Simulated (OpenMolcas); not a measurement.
# A workflow on doublet AlH+

Aim: the energy (ROHF/6-311G), then a single-point energy (FCI/6-311G) of doublet AlH+. 

Program for the calculation: OpenMolcas 26.06.

1 further run of the same task is left out (set aside as unsound or not needed).

## 1. The molecule

AlH+ has 2 atoms, charge +1, and is taken as a doublet. SMILES of the parent species: `[AlH]`. The shape comes from GFN2-xTB, which is rough for such elements, and wasn't checked as a minimum. That shape belongs to the parent species and isn't relaxed for this state.

Bond lengths: Al1–H2 1.613 Å.

## 2. The energy at ROHF/6-311G (run 1)

geom.xyz

```xyz
2

Al     0.000000     0.000000     0.000000
H      0.000000     0.000000     1.613470
```

step1.input

```
* AlH Hartree-Fock

&GATEWAY
 BASLIB=$CurrDir
 COORD=geom.xyz
 BASIS=6-311G
 GROUP=NoSym

&SEWARD

&SCF
 UHF
 CHARGE=1
 SPIN=2
 PRORBITALS=1 1

&RASSCF
 FILEORB=$Project.UnaOrb
 SPIN=2
 NACTEL=1 0 0
 INACTIVE=6
 RAS2=1
 OUTORBITALS=Canonical
 ORBLISTING=Nothing
```

The basis set 6-311G is read from a file made from the Basis Set Exchange's data (not shown).

Launch:

```console
$ export MOLCAS_MEM=1860
$ pymolcas step1.input > step1.log
```

Standard output:

```text
--- Start Module: gateway ---
[...]
--- Stop Module: gateway /rc=_RC_ALL_IS_WELL_ ---
[...]
      Basis functions           24
[...]
--- Start Module: scf ---
[...]
       Convergence after  13 Iterations
[...]
::    Total SCF energy                               -242.1820488490
[...]
      Total spin, S                                     0.5156641469
[...]
--- Stop Module: scf /rc=_RC_ALL_IS_WELL_ ---
--- Start Module: rasscf ---
[...]
      Number of active orbitals                  1
[...]
      Spin quantum number                      0.5
[...]
      Active orbitals                            1
[...]
      Number of CSFs                             1
[...]
      Number of root(s) required                 1
[...]
      Convergence after  9 iterations
[...]
      printout of CI-coefficients larger than  0.05 for root  1
      energy=    -242.177404
      conf/sym  1     Coeff  Weight
             1  u   1.00000 1.00000
      Natural orbitals and occupation numbers for root  1
      sym 1:   1.000000
      ************************************************************************************************************************
      *                                                    Final results                                                     *
[...]
::    RASSCF root number  1 Total energy:   -242.17740416
[...]
      Total electronic charge=   13.000000
      Total            charge=    1.000000
[...]
      Dipole Moment (debye):
      Origin of the operator (angstrom)=    0.0000    0.0000    0.0581
                   X=  7.5792E-08               Y=  4.3728E-08               Z= -6.8184E-01           Total=  6.8184E-01
      Center of Charge (angstrom)
[...]
--- Stop Module: rasscf /rc=_RC_ALL_IS_WELL_ ---
[...]
```

It took 2.4 s on 1 thread of Arm Neoverse V1, shared host; peak memory 0.37 GiB.

## 3. A single-point energy at FCI/6-311G (run 2)

geom.xyz is that of step 2.

step2.inp

```
* AlH full CI
>>> EXPORT MOLCAS_PRINT=2

&GATEWAY
  BasLib
  $CurrDir
  Coord
  geom.xyz
  Basis
  6-311G
  Group
  NoSym

&SEWARD

&RASSCF
  FileOrb
  $CurrDir/step1.RasOrb
  Spin
  2
  Nactel
  3 0 0
  Inactive
  5
  Ras2
  19
  CIRoot
  3 3 1
  OrbListing
  Nothing
  OrbAppear
  Compact
  CIOnly
```

The basis set 6-311G is read from a file made from the Basis Set Exchange's data (not shown).

Launch:

```console
$ export MOLCAS_MEM=1860
$ pymolcas step2.inp > step2.log
```

Standard output:

```text
--- Start Module: gateway ---
[...]
--- Stop Module: gateway /rc=_RC_ALL_IS_WELL_ ---
--- Start Module: seward ---
[...]
      Basis functions           24
--- Stop Module: seward /rc=_RC_ALL_IS_WELL_ ---
--- Start Module: rasscf ---
[...]
      Number of active orbitals                 19
[...]
      Spin quantum number                      0.5
[...]
      Active orbitals                           19
[...]
      Number of CSFs                          2280
[...]
      Number of root(s) required                 3
[...]
      printout of CI-coefficients larger than  0.05 for root  1
      energy=    -242.213949
      conf/sym  1111111111111111111     Coeff  Weight
             1  2u00000000000000000   0.96568 0.93253
             2  u200000000000000000  -0.11014 0.01213
             7  u020000000000000000   0.06491 0.00421
            18  u002000000000000000   0.06491 0.00421
            22  ud00u00000000000000   0.06711 0.00450
           114  ud00000u00000000000   0.06930 0.00480
[...]
      Natural orbitals and occupation numbers for root  1
      sym 1:   1.932242   0.989185   0.019264   0.019264   0.035829   0.000002   0.000002   0.000017   0.002372   0.001361
               0.000044   0.000044   0.000312   0.000050   0.000010   0.000000   0.000000   0.000002   0.000000
      Natural orbitals and occupation numbers for root  2
      sym 1:   1.849120   0.143160   0.998153   0.002925   0.000001   0.002076   0.000000   0.000237   0.003043   0.001140
               0.000047   0.000016   0.000028   0.000045   0.000006   0.000002   0.000000   0.000000   0.000000
      Natural orbitals and occupation numbers for root  3
      sym 1:   1.849120   0.143160   0.002925   0.998153   0.000001   0.000000   0.002076   0.000237   0.003043   0.001140
               0.000016   0.000047   0.000028   0.000045   0.000006   0.000000   0.000002   0.000000   0.000000
[...]
::    RASSCF root number  1 Total energy:   -242.21394908
::    RASSCF root number  2 Total energy:   -242.08519950
::    RASSCF root number  3 Total energy:   -242.08519950
[...]
      Total electronic charge=   13.000000
      Total            charge=    1.000000
[...]
      Dipole Moment (debye):
      Origin of the operator (angstrom)=    0.0000    0.0000    0.0581
                   X= -1.7287E-09               Y=  6.8368E-10               Z= -1.0743E+00           Total=  1.0743E+00
      Center of Charge (angstrom)
[...]
--- Stop Module: rasscf /rc=_RC_ALL_IS_WELL_ ---
[...]
```

Run time: 2 s. Hardware: 1 thread of Arm Neoverse V1, shared host; peak memory 0.37 GiB.

The roots found:

```tsv
excited state	energy (eV)
1	3.503
2	3.503
```

## 4. Results

| quantity | value |
| --- | --- |
| run 1, ROHF/6-311G: total energy | -242.17740 Eh |
| run 2, FCI/6-311G: total energy | -242.21395 Eh |
| run 2, FCI/6-311G: lowest excitation energy within this active space | 3.50 eV |
